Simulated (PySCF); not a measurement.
Predicted microwave data (PySCF 2.14.0, PBE0-D3(BJ)/def2-SVP geometry optimisation, gas phase) for one isomer of C4H11P:

* Rotational constants: A = 12851, B = 1642, C = 1540 MHz
* Dipole components: |μa| = 0.00 D, |μb| = 1.22 D, |μc| = 0.52 D
* Inertial defect: -18.97 u·Å²
* κ: -0.98

Question: Which structure is it? (One computed conformer of each.)
A. `[CH3:1][CH2:2][PH:3][CH2:4][CH3:5]` with C1–C2–P3–C4 168°, C2–P3–C4–C5 -169°
B. `C=P(C)(C)C`

Answer: A. It is CCPCC, a near-prolate asymmetric top, point group Cs. The candidates at the same level (rigid rotor, commonest isotopes):

```
    SMILES  A (MHz)  B (MHz)  C (MHz)  μa (D)  μb (D)  μc (D)  Δ (u·Å²)  point group                        rotor
C=P(C)(C)C     3643     3537     3267    2.85    0.01    1.22   -126.94            –                            –
     CCPCC    12851     1642     1540    0.00    1.22    0.52    -18.97           Cs  near-prolate asymmetric top
```

`C=P(C)(C)C` has B 115 % too high. In the right answer the mirror of this Cs structure is the bc plane, so μa vanishes by symmetry. No structure here is proved a minimum.

Of two timed runs behind this (PBE0-D3(BJ)/def2-SVP geometry optimisation; inputs of 16 atoms), the shorter needed 30 s of wall time and the longer 48 s, on one thread of Arm Neoverse V1. The hosts were shared, so the times are rough.
